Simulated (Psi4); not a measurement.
# C4H6 (1,2-butadiene): BHLYP/cc-pVDZ

What is the vertical singlet–triplet gap of C4H6 (1,2-butadiene) at BHLYP/cc-pVDZ? 

The calculation is run with Psi4 1.11.

1 further run of the same task is left out (set aside as unsound or not needed).

## Step 1: The structure to begin with

C4H6: 10 atoms, total charge 0, spin state singlet. As SMILES, `C=C=CC`. Geometry: relaxed at PBE0-D4/def2-TZVP.

Bond lengths: C1–C2 1.301 Å, C2–C3 1.301 Å, C3–C4 1.498 Å, C1–H5 1.086 Å, C1–H6 1.086 Å, C3–H7 1.089 Å, C4–H8 1.094 Å, C4–H9 1.090 Å, C4–H10 1.094 Å. Some angles: C1–C2–C3 179.8°, C2–C3–C4 124.8°, C2–C1–H5 121.3°, C2–C1–H6 121.3°, C2–C3–H7 117.8°, C4–C3–H7 117.3°, C3–C4–H8 110.7°, C3–C4–H9 111.2°, C3–C4–H10 110.7°, H5–C1–H6 117.4°.

## Step 2: A single-point energy at BHLYP/cc-pVDZ

c4h6.xyz reads:

```xyz
10
C4H6
C     -1.028170     1.640200    -0.807680
C     -0.215030     0.655980    -0.558970
C      0.595630    -0.329840    -0.305630
C      0.514080    -1.216670     0.898340
H     -1.938560     1.489100    -1.379480
H     -0.821990     2.645600    -0.453790
H      1.393720    -0.527930    -1.019220
H      0.380720    -2.261210     0.601840
H     -0.317990    -0.932190     1.542300
H      1.437620    -1.163020     1.482300
```

run.py reads:

```python
import numpy as np
from ase.calculators.psi4 import Psi4
from ase.io import read

mol = read('c4h6.xyz')
calc = Psi4(atoms=mol, method='bhhlyp', basis='cc-pVDZ', memory='2200MB', num_threads=1, charge=0, multiplicity=1, label='c4h6')
calc.psi4.set_options({'puream': True, 'e_convergence': 1e-09, 'd_convergence': 1e-08, 'scf_type': 'pk', 'dft_radial_points': 99, 'dft_spherical_points': 590})
mol.calc = calc

print(f'energy: {mol.get_potential_energy():.6f} eV')
```

Launch:

```bash
$ python run.py
```

c4h6.dat:

```text
=> Loading Basis Set <=

    Name: CC-PVDZ
    Role: ORBITAL
    Keyword: BASIS

         ---------------------------------------------------------
                                   SCF
                              RKS Reference
                        1 Threads,   2098 MiB Core
         ---------------------------------------------------------

  ==> Geometry <==

    Molecular point group: c1
    Full point group: C1

    Geometry (in Angstrom), charge = 0, multiplicity = 1:

       Center              X                  Y                   Z               Mass
    ------------   -----------------  -----------------  -----------------  -----------------
         C           -1.001021100822     1.487730268866    -0.650274747976    12.000000000000
         C           -0.187881100822     0.503510268866    -0.401564747976    12.000000000000
         C            0.622778899178    -0.482309731134    -0.148224747976    12.000000000000
         C            0.541228899178    -1.369139731134     1.055745252024    12.000000000000
         H           -1.911411100822     1.336630268866    -1.222074747976     1.007825032230
         H           -0.794841100822     2.493130268866    -0.296384747976     1.007825032230
         H            1.420868899178    -0.680399731134    -0.861814747976     1.007825032230
         H            0.407868899178    -2.413679731134     0.759245252024     1.007825032230
         H           -0.290841100822    -1.084659731134     1.699705252024     1.007825032230
         H            1.464768899178    -1.315489731134     1.639705252024     1.007825032230

  Running in c1 symmetry.

  Rotational constants: A =      1.15773  B =      0.14103  C =      0.13221 [cm^-1]
  Rotational constants: A =  34707.91343  B =   4227.90288  C =   3963.61514 [MHz]
  Nuclear repulsion =  102.773155451458933

  Charge       = 0
  Multiplicity = 1
  Electrons    = 30
  Nalpha       = 15
  Nbeta        = 15

  ==> Algorithm <==

  SCF Algorithm Type is PK.
  DIIS enabled.
  MOM disabled.
  Fractional occupation disabled.
  Guess Type is SAD.
  Energy threshold   = 1.00e-09
  Density threshold  = 1.00e-08
  Integral threshold = 1.00e-12

  ==> Primary Basis <==

  Basis Set: CC-PVDZ
    Blend: CC-PVDZ
    Number of shells: 42
    Number of basis functions: 86
    Number of Cartesian functions: 90
    Spherical Harmonics?: true
    Max angular momentum: 2

  ==> DFT Potential <==

   => LibXC <=

    Version 7.1.2

   => Composite Functional: BHANDHLYP <=

    BHandHLYP Hyb-GGA Exchange-Correlation Functional

    Defined through Gaussian implementation.

    Deriv               =              1
    GGA                 =           TRUE
    Meta                =          FALSE

    Exchange Hybrid     =           TRUE
    MP2 Hybrid          =          FALSE

   => Exchange Functionals <=

    0.5000         Becke 88

   => Exact (HF) Exchange <=

    0.5000               HF

   => Correlation Functionals <=

    1.0000   Lee, Yang & Parr

   => LibXC Density Thresholds  <==

    XC_HYB_GGA_XC_BHANDHLYP:  1.00E-15

   => Molecular Quadrature <=

    Radial Scheme          =       TREUTLER
    Pruning Scheme         =           NONE
    Nuclear Scheme         =       TREUTLER

    Blocking Scheme        =         OCTREE
    BS radius alpha        =              1
    Pruning alpha          =              1
    Radial Points          =             99
    Spherical Points       =            590
    Total Points           =         551780
    Total Blocks           =           3929
    Max Points             =            256
    Max Functions          =             86
    Weights Tolerance      =       1.00E-15

  ==> Integral Setup <==

  Using in-core PK algorithm.
   Calculation information:
      Number of atoms:                  10
      Number of AO shells:              42
      Number of primitives:            118
      Number of atomic orbitals:        90
      Number of basis functions:        86

      Integral cutoff                 1.00e-12
      Number of threads:                 1

  Performing in-core PK
  Using 13998822 doubles for integral storage.
  We computed 394353 shell quartets total.
  Whereas there are 408156 unique shell quartets.

  ==> DiskJK: Disk-Based J/K Matrices <==

    J tasked:                  Yes
    K tasked:                  Yes
    wK tasked:                  No
    Memory [MiB]:              417
    Schwarz Cutoff:          1E-12

  Cached 50.0% of DFT collocation blocks in 0.580 [GiB].

  Minimum eigenvalue in the overlap matrix is 6.2825997644E-04.
  Reciprocal condition number of the overlap matrix is 1.1851386141E-04.
    Using symmetric orthogonalization.

  ==> Pre-Iterations <==

  SCF Guess: Superposition of Atomic Densities via on-the-fly atomic UHF (no occupation information).

   -------------------------
    Irrep   Nso     Nmo
   -------------------------
     A         86      86
   -------------------------
    Total      86      86
   -------------------------

  ==> Iterations <==

                        Total Energy        Delta E     RMS |[F,P]|

   @RKS iter SAD:  -155.13093508882989   -1.55131e+02   0.00000e+00
   @RKS iter   1:  -155.67818346341733   -5.47248e-01   6.63687e-03 DIIS/ADIIS
   @RKS iter   2:  -155.77523063238598   -9.70472e-02   4.90015e-03 DIIS/ADIIS
   @RKS iter   3:  -155.87441428576136   -9.91837e-02   4.74144e-04 DIIS/ADIIS
   @RKS iter   4:  -155.87507305965289   -6.58774e-04   2.83539e-04 DIIS/ADIIS
   @RKS iter   5:  -155.87540735683231   -3.34297e-04   4.33166e-05 DIIS
   @RKS iter   6:  -155.87541518557359   -7.82874e-06   1.24208e-05 DIIS
   @RKS iter   7:  -155.87541576762138   -5.82048e-07   2.64862e-06 DIIS
   @RKS iter   8:  -155.87541580388424   -3.62629e-08   1.50071e-06 DIIS
   @RKS iter   9:  -155.87541581138873   -7.50450e-09   3.19681e-07 DIIS
   @RKS iter  10:  -155.87541581196243   -5.73692e-10   1.15478e-07 DIIS
   @RKS iter  11:  -155.87541581201373   -5.13012e-11   1.70788e-08 DIIS
   @RKS iter  12:  -155.87541581201469   -9.66338e-13   9.54755e-10 DIIS
  Energy and wave function converged.

  ==> Post-Iterations <==

   Electrons on quadrature grid:
      Ntotal   =   30.0000009078 ; deviation = 9.078e-07

    Orbital Energies [Eh]
    ---------------------

    Doubly Occupied:

       1A    -10.606789     2A    -10.601282     3A    -10.595044
       4A    -10.594393     5A     -0.918378     6A     -0.843750
       7A     -0.750156     8A     -0.589934     9A     -0.535365
      10A     -0.508165    11A     -0.482612    12A     -0.477229
      13A     -0.438200    14A     -0.311116    15A     -0.298170

    Virtual:

      16A      0.066345    17A      0.075348    18A      0.123083
      19A      0.138257    20A      0.152869    21A      0.178624
      22A      0.185036    23A      0.202555    24A      0.301831
      25A      0.342016    26A      0.381954    27A      0.469237
      28A      0.503642    29A      0.533662    30A      0.566395
      31A      0.580274    32A      0.598018    33A      0.614566
      34A      0.675072    35A      0.675654    36A      0.687151
      37A      0.697890    38A      0.730681    39A      0.733880
      40A      0.769958    41A      0.788187    42A      0.841933
      43A      0.848984    44A      0.873075    45A      0.977000
      46A      1.032900    47A      1.050024    48A      1.112418
      49A      1.159940    50A      1.250076    51A      1.260289
      52A      1.332574    53A      1.342271    54A      1.352818
      55A      1.413408    56A      1.484384    57A      1.514216
      58A      1.573779    59A      1.588369    60A      1.653828
      61A      1.717058    62A      1.733206    63A      1.749010
      64A      1.757634    65A      1.782022    66A      1.807296
      67A      1.850080    68A      1.880083    69A      1.944637
      70A      1.984330    71A      2.077774    72A      2.119707
      73A      2.127925    74A      2.227929    75A      2.260605
      76A      2.343004    77A      2.394840    78A      2.424464
      79A      2.512367    80A      2.549828    81A      2.607200
      82A      2.672932    83A      2.760671    84A      2.864631
      85A      2.934514    86A      2.950059

    Final Occupation by Irrep:
              A
    DOCC [    15 ]
    NA   [    15 ]
    NB   [    15 ]

  @RKS Final Energy:  -155.87541581201469

   => Energetics <=

    Nuclear Repulsion Energy =            102.7731554514589334
    One-Electron Energy =                -411.2836782116430072
    Two-Electron Energy =                 165.0210580381662453
    DFT Exchange-Correlation Energy =     -12.3859510899968619
    Empirical Dispersion Energy =           0.0000000000000000
    VV10 Nonlocal Energy =                  0.0000000000000000
    Total Energy =                       -155.8754158120146940

Computation Completed

Properties will be evaluated at   0.000000,   0.000000,   0.000000 [a0]

Properties computed using the SCF density matrix

 Multipole Moments:

 ------------------------------------------------------------------------------------
     Multipole            Electronic (a.u.)      Nuclear  (a.u.)        Total (a.u.)
 ------------------------------------------------------------------------------------

 L = 1.  Multiply by 2.5417464519 to convert [e a0] to [Debye]
 Dipole X            :         -0.2112353            0.2778785            0.0666432
 Dipole Y            :          1.4301041           -1.5603883           -0.1302842
 Dipole Z            :         -1.5286622            1.6109302            0.0822680
 Magnitude           :                                                    0.1678789

 ------------------------------------------------------------------------------------

	total time  =         15 seconds =       0.25 minutes
```

On the terminal:

```text
energy: -4241.586111 eV
```

Wall time 16 s (1 thread of Intel Xeon 6975P-C (Granite Rapids), shared host); peak memory 0.98 GiB.

[end of part 1 of 2]
